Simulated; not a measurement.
Someone proposes this structure and relaxes it. CH3O (intended: SMILES [CH2]O), torsions set: H3-C1-O2-H5 = 120 deg.

```xyz
5

C     -0.3984     0.0724     0.2517
O      0.8223    -0.5216     0.1070
H     -1.2296    -0.5872     0.1140
H     -0.5017     1.1346     0.1336
H      1.3075    -0.0983    -0.6064
```
Charge 0, spin multiplicity 2.

Method: PBE/def2-TZVP, unrestricted as run.

After 9 energy evaluations the energy has fallen by 16.34 kJ/mol and the intended bonds are there. The end point (C1): minimum. The set torsions now read 175°.

Final geometry:
```xyz
5

C     -0.3977     0.0541     0.2171
O      0.7213    -0.6169    -0.2041
H     -1.2732    -0.5823     0.3184
H     -0.4896     1.1216     0.0119
H      1.4394     0.0235    -0.3434
```

At the end point <S²> = 0.75. Bonds are judged by distance (1.2 times the sum of covalent radii, 1.32 for bridging hydrogen, 1.5 where pieces are held stiffly; atoms across a flat four-ring of two O, N, S or halogen bridges, and doubly bridged s-block atoms, are not joined).
